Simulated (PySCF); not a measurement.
# C₅H₇N: runs on many settings, part 2 of 2

PySCF 2.14.0. Atoms count from 0. Earlier steps stand in the parts before.

## 5. Indirect couplings: PBE/6-311G**

Job settings and geometry (Å):

```
{"job": {"kind": "j", "xc": "PBE", "basis": "6-311G**", "scf": {"conv": 1e-06}}, "charge": 0, "multiplicity": 1}
C      1.944902     0.446009    -0.765031
C      1.112986    -0.528853    -0.418283
C     -0.244569    -0.404682     0.103784
C     -0.955396    -1.499924     0.407768
C     -0.845540     0.918900     0.300591
N     -2.017566     1.035423     0.750760
H      2.930099     0.227095    -1.140424
H      1.698723     1.491801    -0.696369
H      1.445999    -1.555030    -0.520588
H     -1.954972    -1.402097     0.792022
H     -0.556910    -2.492388     0.280137
H     -0.212450     1.772888     0.033890
H     -2.349695     1.991344     0.854015
```

With the program's defaults for keys left out, this is: PBE/6-311G** indirect spin-spin coupling, non-relativistic, gas phase.

Log:

```text
final grid: 104640 points
cycle   1  E = -249.0790726423  dE =  6.135e-01  |g| = 5.657e-01  |ddm| = 3.019e+00
cycle   2  E = -248.9460469634  dE =  1.330e-01  |g| = 9.365e-01  |ddm| = 1.986e+00
cycle   3  E = -249.1419633983  dE = -1.959e-01  |g| = 2.992e-01  |ddm| = 1.455e+00
cycle   4  E = -249.1635195811  dE = -2.156e-02  |g| = 3.722e-02  |ddm| = 2.702e-01
cycle   5  E = -249.1636653850  dE = -1.458e-04  |g| = 2.636e-02  |ddm| = 5.990e-02
cycle   6  E = -249.1638681184  dE = -2.027e-04  |g| = 6.772e-03  |ddm| = 2.586e-02
cycle   7  E = -249.1638780721  dE = -9.954e-06  |g| = 3.462e-03  |ddm| = 6.857e-03
cycle   8  E = -249.1638809475  dE = -2.875e-06  |g| = 8.261e-04  |ddm| = 2.838e-03
cycle   9  E = -249.1638811259  dE = -1.784e-07  |g| = 2.631e-04  |ddm| = 8.206e-04
converged SCF energy = -249.1638811259

Indirect spin-spin couplings (Hz)
  i      j    bonds     total        FC       PSO       DSO        SD
  0 C    1 C    1     70.940    79.441    -8.658     0.157         -
  0 C    2 C    2     -0.388    -0.492     0.135    -0.031         -
  0 C    3 C    3      5.245     4.503     0.837    -0.095         -
  0 C    4 C    3      3.432     3.535    -0.125     0.022         -
  0 C    5 N    4      0.585     0.239     0.048     0.027     0.272
  0 C    6 H    1    141.250   140.087     0.566     0.597         -
  0 C    7 H    1    134.840   133.604     0.577     0.659         -
  0 C    8 H    2      0.282     1.956    -1.173    -0.501         -
  0 C    9 H    4      1.258     1.178     0.456    -0.376         -
  0 C   10 H    4     -0.165    -0.277     0.406    -0.294         -
  0 C   11 H    4      0.227     0.286    -0.334     0.275         -
  1 C    2 C    1     50.146    52.600    -2.714     0.260         -
  1 C    3 C    2      2.985     3.037    -0.028    -0.025         -
  1 C    4 C    2      5.308     5.254     0.037     0.017         -
  1 C    5 N    3     -1.749    -1.476    -0.137     0.034    -0.170
  1 C    6 H    2     -0.005     1.713    -1.216    -0.502         -
  1 C    7 H    2     -0.938     0.845    -1.283    -0.501         -
  1 C    8 H    1    131.921   130.689     0.321     0.910         -
  1 C    9 H    3     11.012    11.157     0.328    -0.472         -
  1 C   10 H    3      7.630     7.732    -0.157     0.055         -
  1 C   11 H    3      1.000     1.216    -0.296     0.081         -
  1 C   12 H    4      0.769     0.831     0.300    -0.362         -
  2 C    3 C    1     71.559    79.903    -8.551     0.208         -
  2 C    4 C    1     56.967    58.848    -2.162     0.281         -
  2 C    5 N    2     -8.740    -9.072    -0.055     0.011     0.376
  2 C    6 H    3      9.194     9.351     0.274    -0.431         -
  2 C    7 H    3      5.173     5.258    -0.090     0.005         -
  2 C    8 H    2      2.777     3.377    -0.471    -0.128         -
  2 C    9 H    2     -1.878    -0.028    -1.510    -0.340         -
  2 C   10 H    2      0.433     2.181    -1.356    -0.392         -
  2 C   11 H    2      9.905    10.234    -0.229    -0.100         -
  2 C   12 H    3     15.429    15.699     0.330    -0.601         -
  3 C    4 C    2      1.521     0.981     0.563    -0.022         -
  3 C    5 N    3     -5.988    -3.898    -0.640    -0.002    -1.448
  3 C    6 H    4     -0.460    -0.554     0.428    -0.334         -
  3 C    7 H    4     -0.799    -0.885     0.419    -0.333         -
  3 C    8 H    3      4.750     5.059    -0.355     0.046         -
  3 C    9 H    1    144.706   143.969     0.053     0.684         -
  3 C   10 H    1    139.207   138.384     0.163     0.660         -
  3 C   11 H    3      3.111     3.175     0.469    -0.532         -
  4 C    5 N    1     -4.872   -11.447     7.947    -0.058    -1.315
  4 C    6 H    4     -0.266    -0.194     0.200    -0.272         -
  4 C    8 H    3      5.471     5.559     0.319    -0.406         -
  4 C    9 H    3      5.195     5.405    -0.213     0.003         -
  4 C   10 H    3      8.604     8.667     0.419    -0.482         -
  4 C   11 H    1    132.789   131.972    -0.230     1.047         -
  4 C   12 H    2     -4.315    -1.107    -2.474    -0.735         -
  5 N    8 H    4     -1.132    -1.239    -0.066     0.151     0.022
  5 N    9 H    4      0.448     0.448     0.124    -0.149     0.025
  5 N   10 H    4     -0.349    -0.119    -0.337     0.152    -0.045
  5 N   11 H    2      2.939     1.660     1.187     0.271    -0.179
  5 N   12 H    1    -44.669   -43.777    -0.566    -0.244    -0.082
  6 H    7 H    2     -1.902    -1.720     3.194    -3.377         -
  6 H    8 H    3      9.768    10.160     0.145    -0.536         -
  6 H    9 H    5      1.080     1.292     1.146    -1.358         -
  6 H   10 H    5      0.746     0.868     0.724    -0.846         -
  6 H   11 H    5     -0.357    -0.188     0.793    -0.962         -
  7 H    8 H    3     13.981    14.932     2.295    -3.246         -
  7 H    9 H    5      0.536     0.746     0.962    -1.172         -
  7 H   10 H    5      0.493     0.703     1.087    -1.298         -
  8 H    9 H    4     -0.512    -0.152     1.320    -1.680         -
  8 H   10 H    4     -0.251    -0.512    -1.421     1.683         -
  8 H   11 H    4     -0.694    -0.375     1.389    -1.708         -
  8 H   12 H    5      1.059     1.353     1.259    -1.554         -
  9 H   10 H    2      0.253     0.529     3.158    -3.433         -
  9 H   11 H    4     -0.446    -0.069     1.540    -1.917         -
 10 H   11 H    4      0.982     1.329     1.564    -1.911         -
 11 H   12 H    3     13.865    14.605    -0.125    -0.615         -
```

It took 13 s on 1 thread of Arm Neoverse V2, shared host; peak memory 0.5 GiB.

The basis is not made for couplings: without tight functions at the nuclei these values are rough.

Beyond four bonds or across contacts, the largest of 1 Hz or more: H6–H9 1.1 Hz, H8–H12 1.1 Hz.

A choice of the couplings up to four bonds, sorted by the number of bonds; isotopes 13C, 1H, 15N:

```
   pair  bonds  J (Hz)  Fermi contact (Hz)  dihedral (°)
  C3–H9      1   144.7               144.0             –
  C0–H6      1   141.2               140.1             –
 C3–H10      1   139.2               138.4             –
  C0–H7      1   134.8               133.6             –
 C4–H11      1   132.8               132.0             –
  C1–H8      1   131.9               130.7             –
  C2–C3      1    71.6                79.9             –
  C0–C1      1    70.9                79.4             –
  C2–C4      1    57.0                58.8             –
 C2–H11      2     9.9                10.2             –
  C2–N5      2    -8.7                -9.1             –
  C1–C4      2     5.3                 5.3             –
 C4–H12      2    -4.3                -1.1             –
  C1–C3      2     3.0                 3.0             –
 N5–H11      2     2.9                 1.7             –
  C2–H8      2     2.8                 3.4             –
  H6–H7      2    -1.9                -1.7             –
  C2–H9      2    -1.9                 0.0             –
 C2–H12      3    15.4                15.7           180
  H7–H8      3    14.0                14.9          -180
H11–H12      3    13.9                14.6             0
  C1–H9      3    11.0                11.2           180
  H6–H8      3     9.8                10.2             0
  C2–H6      3     9.2                 9.4           180
 C4–H10      3     8.6                 8.7           180
 C1–H10      3     7.6                 7.7             0
  C3–N5      3    -6.0                -3.9             0
  C0–H9      4     1.3                 1.2             –
  N5–H8      4    -1.1                -1.2             –
```

The spin-dipole term was solved for some atoms only; pairs without it lack that part.

Quadrupole couplings from the field gradients of the same density:

```
atom  isotope  eQq/h (MHz)     η
  N5      14N       -4.625  0.33
```

## 6. NMR shieldings: wB97X/pcseg-1

The job, as its differences from that of step 5:

```diff
@@ -1,2 +1,2 @@
-{"job": {"kind": "j", "xc": "PBE", "basis": "6-311G**", "scf": {"conv": 1e-06}}, "charge": 0, "multiplicity": 1}
+{"job": {"kind": "nmr", "xc": "wB97X", "basis": "pcseg-1", "pop": false, "scf": {"conv": 1e-06}}, "charge": 0, "multiplicity": 1}
 C      1.944902     0.446009    -0.765031
```

Level: GIAO wB97X/pcseg-1 NMR shielding, non-relativistic, gas phase.

Log:

```text
final grid: 104640 points
cycle   1  E = -249.2653605411  dE =  1.028e+00  |g| = 3.929e-01  |ddm| = 3.764e+00
cycle   2  E = -249.2741751626  dE = -8.815e-03  |g| = 4.160e-01  |ddm| = 1.075e+00
cycle   3  E = -249.3095295273  dE = -3.535e-02  |g| = 4.514e-02  |ddm| = 4.610e-01
cycle   4  E = -249.3102400786  dE = -7.106e-04  |g| = 1.772e-02  |ddm| = 8.291e-02
cycle   5  E = -249.3103357005  dE = -9.562e-05  |g| = 5.546e-03  |ddm| = 3.093e-02
cycle   6  E = -249.3103457132  dE = -1.001e-05  |g| = 1.913e-03  |ddm| = 9.564e-03
cycle   7  E = -249.3103474133  dE = -1.700e-06  |g| = 8.272e-04  |ddm| = 4.809e-03
cycle   8  E = -249.3103476722  dE = -2.589e-07  |g| = 1.506e-04  |ddm| = 2.092e-03
converged SCF energy = -249.3103476722

GIAO shielding tensors (ppm)
atom      isotropic    diamagn.    paramagn.     s11        s22        s33       span
  0 C       83.259     256.334    -173.076    -22.895     86.157    186.514    209.409
  1 C       53.855     252.366    -198.511    -60.302     64.748    157.120    217.422
  2 C       51.579     260.525    -208.946    -60.387     50.642    164.481    224.868
  3 C       67.083     254.144    -187.061    -36.010     62.126    175.134    211.145
  4 C       32.923     250.509    -217.586    -79.491     28.220    150.039    229.530
  5 N      -62.402     318.175    -380.578   -403.717    -46.305    262.816    666.533
  6 H       26.497      28.823      -2.326     24.527     25.388     29.576      5.048
  7 H       26.177      33.068      -6.891     24.215     24.617     29.698      5.484
  8 H       25.141      31.770      -6.628     22.803     23.302     29.319      6.515
  9 H       24.640      31.435      -6.795     22.855     23.152     27.913      5.058
 10 H       26.258      31.471      -5.213     23.465     25.826     29.482      6.016
 11 H       23.312      32.617      -9.305     20.341     21.164     28.431      8.090
 12 H       20.830      29.670      -8.840     12.023     25.133     25.333     13.311
```

It took 7.8 s on 1 thread of Arm Neoverse V2, shared host; peak memory 0.62 GiB.

Key values: δ C4 166.5, C2 147.8, C1 145.6, C3 132.3, H12 11.14, H11 8.66 ppm.

## 7. Run by run: NMR shifts

Shifts (ppm) of some atoms, chosen among heavy atoms and hydrogens apart, with basis size and wall time:

```
              run     C4     C1     C3     C0    H12   H11     N5  functions   time
B3LYP/aug-cc-pVDZ  159.6  138.2  122.4  107.8  10.86  9.56  321.4        201   18 s
    PBE0/pcSseg-1  165.8  145.8  131.9  116.5  11.36  8.90  358.5        137  8.8 s
    wB97X/pcseg-1  166.5  145.6  132.3  116.1  11.14  8.66  334.3        119  7.8 s
```

## 8. Summary of results

The summary covers parts 1 to 2.

```
                                    quantity                                            value
  13C shifts against TMS (B3LYP/aug-cc-pVDZ)            159.6, 141.7, 138.2, 122.4, 107.8 ppm
   1H shifts against TMS (B3LYP/aug-cc-pVDZ)    10.86, 9.56, 7.37, 7.24, 5.91, 5.54, 5.44 ppm
  15N shifts against NH3 (B3LYP/aug-cc-pVDZ)                                        321.4 ppm
largest coupling of the table (PBE/6-311G**)                          1J(C,H) C3–H9, 144.7 Hz
                    range of the shift of N5                               321.4 to 358.5 ppm
               property runs in this session  5, of which 0 failed and 1 gave unsound results
```

What this shows: Single values in the summary come from the first sound run of each kind (B3LYP/aug-cc-pVDZ; PBE/6-311G**), which need not be the best level. At B3LYP/aug-cc-pVDZ: Shielding is most anisotropic at N5 (span 622 ppm, paramagnetic term -362 ppm). In the run at PBE/6-311G**, the largest coupling of the table is C3–H9, 144.7 Hz, of which the Fermi-contact term gives 144.0 Hz. Couplings across rotatable bonds belong to this one conformer; where others are populated, the observed values are averages. In ppm, N5 moves most: its shift spreads over 37.0 ppm, from 321.4 (B3LYP/aug-cc-pVDZ) to 358.5 (PBE0/pcSseg-1). Couplings from bases without tight functions are rough.
